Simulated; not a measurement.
Two structures of C3H8O, singlet, reached by relaxing down either side of one saddle point (PBE0-D4/def2-TZVP). Energies are electronic, without zero-point energy. Computed with an electronic-structure code (basis: def2-TZVPP and def2-QZVPP); correlated methods freeze the cores. Extrapolation: Hartree–Fock as exp(−7.88 √X), correlation as X^−2.97. First:

```
12
angstrom
O -1.7480 -0.5377 -0.4169
C -0.6774 0.2345 -0.9231
H -0.5856 0.1069 -2.0107
H -0.9579 1.2760 -0.7414
C 0.6494 -0.0684 -0.2519
C 0.6404 0.2043 1.2419
H 1.4256 0.5291 -0.7433
H 0.9118 -1.1175 -0.4412
H -1.5600 -1.4627 -0.5956
H 0.4540 1.2629 1.4432
H 1.5947 -0.0602 1.7023
H -0.1469 -0.3674 1.7366
```

Second:

O1  (-1.022, -2.173, -0.282)
C2  (-0.476, 1.118, -0.822)
H3  (-0.519, 1.302, -1.890)
H4  (-1.363, 1.356, -0.243)
C5  (0.621, 0.642, -0.243)
C6  (0.772, 0.364, 1.212)
H7  (1.487, 0.425, -0.866)
H8  (-0.803, -1.264, -0.524)
H9  (-1.160, -2.625, -1.117)
H10  (1.610, 0.929, 1.630)
H11  (0.985, -0.696, 1.381)
H12  (-0.132, 0.623, 1.765)
(Å)

Q: Which bonds change from the first to the second?

A: C₃H₈O (CCCO) → C₃H₆ (C=CC) + H₂O; bonds formed: O1–H8; bonds broken: O1–C2, C5–H8.

Q: Give the saddle point's structure and its height above each. (Judge from chemistry; the value comes from the calculation.)

A: By the calculation: 71.89 kcal/mol above the first and 63.97 kcal/mol above the second (CCSD(T) at an estimated basis limit (MP2 extrapolated from triple and quadruple zeta, plus CCSD(T) − MP2 in triple zeta)).
O1  (-1.317, -1.312, -0.680)
C2  (-0.650, 0.421, -0.762)
H3  (-0.718, 0.579, -1.833)
H4  (-1.454, 0.867, -0.187)
C5  (0.587, 0.109, -0.158)
C6  (0.853, 0.455, 1.284)
H7  (1.448, 0.092, -0.822)
H8  (-0.133, -1.106, -0.310)
H9  (-1.386, -1.730, -1.549)
H10  (1.237, 1.474, 1.410)
H11  (1.589, -0.221, 1.725)
H12  (-0.058, 0.371, 1.882)
(Å)

T1 diagnostic: at most 0.017.

For scale, one of the runs: CCSD(T)/def2-TZVPP, 236 basis functions, launched by `dft run in.yaml --threads 4 --pin off --events-out ev --progress --plain --max-ram 9574MiB`. Time: 100 s of wall clock on 4 CPU threads of an Arm Neoverse V1; the host was shared. Peak host memory: 4.6 GiB.
